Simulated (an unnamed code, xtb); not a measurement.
**C4H8Cl: which of two isomers lies lower**

We compare I, `C[C](C)CCl`, a doublet, with II, `C[CH][C@H](C)Cl`, a doublet. Both are isolated molecules in the gas phase, relaxed with r2SCAN-D4/def2-SVP, each in the lowest conformer that the search found.

I (Å):

```xyz
13

C    -0.5205   -0.8767   -1.0896
C    -0.6639   -0.6387    0.3756
C    -1.9863   -0.8761    1.0229
C     0.2961    0.2468    1.0415
Cl   -0.1603    2.0460    0.7240
H    -0.9613   -0.0353   -1.6631
H     0.5355   -0.9484   -1.3955
H    -1.0441   -1.7917   -1.4096
H    -1.9029   -0.9486    2.1191
H    -2.6771   -0.0339    0.8116
H    -2.4701   -1.7904    0.6439
H     1.3198    0.1608    0.6530
H     0.2903    0.1614    2.1364
```

II (Å):

| atom | x (Å) | y (Å) | z (Å) |
| --- | --- | --- | --- |
| C | 2.1667 | -3.0243 | -0.0807 |
| C | 1.8487 | -1.6567 | -0.5615 |
| C | 0.9282 | -0.7776 | 0.1670 |
| C | 0.4772 | 0.4587 | -0.5779 |
| Cl | 1.8174 | -0.2017 | 1.7445 |
| H | 1.2815 | -3.5242 | 0.3466 |
| H | 2.9255 | -2.9860 | 0.7268 |
| H | 2.5784 | -3.6583 | -0.8808 |
| H | 2.5104 | -1.1849 | -1.2992 |
| H | 0.0785 | -1.3385 | 0.5872 |
| H | 1.3458 | 1.0471 | -0.9101 |
| H | -0.1528 | 1.0963 | 0.0576 |
| H | -0.1038 | 0.1614 | -1.4668 |

Q: Estimate which is lower in electronic energy at CCSD(T)/def2-SVP + ΔMP2/def2-TZVPP, and by roughly how much.

A: The CCSD(T)/def2-SVP + ΔMP2/def2-TZVPP calculation puts structure I lower, by 1.53 kcal/mol.

The same difference at several levels:

```json
{"level": "GFN2-xTB", "geometry": "GFN2-xTB", "E(II) − E(I) (kcal/mol)": "+3.11", "departure from the last row (kcal/mol)": "+1.58", "job, with rough time for the two": "optimisation"}
{"level": "HF/STO-3G", "geometry": "GFN2-xTB", "E(II) − E(I) (kcal/mol)": "+1.77", "departure from the last row (kcal/mol)": "+0.25", "job, with rough time for the two": "single point, 1.3 s"}
{"level": "r2SCAN-D4/def2-SVP//GFN2-xTB", "geometry": "GFN2-xTB", "E(II) − E(I) (kcal/mol)": "+1.87", "departure from the last row (kcal/mol)": "+0.34", "job, with rough time for the two": "single point, 12 s"}
{"level": "r2SCAN-D4/def2-SVP", "geometry": "r2SCAN-D4/def2-SVP", "E(II) − E(I) (kcal/mol)": "+1.91", "departure from the last row (kcal/mol)": "+0.38", "job, with rough time for the two": "optimisation, 4.2 min"}
{"level": "HF/def2-SVP", "geometry": "r2SCAN-D4/def2-SVP", "E(II) − E(I) (kcal/mol)": "+1.09", "departure from the last row (kcal/mol)": "−0.44", "job, with rough time for the two": "part of the CCSD(T) run"}
{"level": "MP2/def2-SVP", "geometry": "r2SCAN-D4/def2-SVP", "E(II) − E(I) (kcal/mol)": "+1.45", "departure from the last row (kcal/mol)": "−0.07", "job, with rough time for the two": "part of the CCSD(T) run"}
{"level": "CCSD(T)/def2-SVP", "geometry": "r2SCAN-D4/def2-SVP", "E(II) − E(I) (kcal/mol)": "+1.58", "departure from the last row (kcal/mol)": "+0.05", "job, with rough time for the two": "single point"}
{"level": "CCSD(T)/def2-SVP + ΔMP2/def2-TZVPP", "geometry": "r2SCAN-D4/def2-SVP", "E(II) − E(I) (kcal/mol)": "+1.53", "departure from the last row (kcal/mol)": "", "job, with rough time for the two": "single point, 3.9 min"}
```

As drawn, both hold the same kinds of bond in the same numbers.

The levels shown agree on the order. The largest departure from CCSD(T)/def2-SVP + ΔMP2/def2-TZVPP is that of GFN2-xTB, 1.58 kcal/mol. The last row adds to CCSD(T) the change of the MP2 difference between the two basis sets, here −0.05 kcal/mol.

With harmonic frequencies from r2SCAN-D4/def2-SVP (ideal gas, rigid rotor, one conformer each, 298.15 K, 1 atm): on the last row, ΔE + ΔZPE = +1.44, ΔH = +1.36, ΔG = +1.80 kcal/mol.

Open shells are spin-unrestricted. The correlated steps freeze 9 core orbitals. Mirror images aren't counted in ΔG. Programs: unnamed code, xtb 6.7.1; the last row on 2 threads of Intel(R) Xeon(R) Processor @ 2.50GHz (Skylake/Cascade Lake) on a shared host.
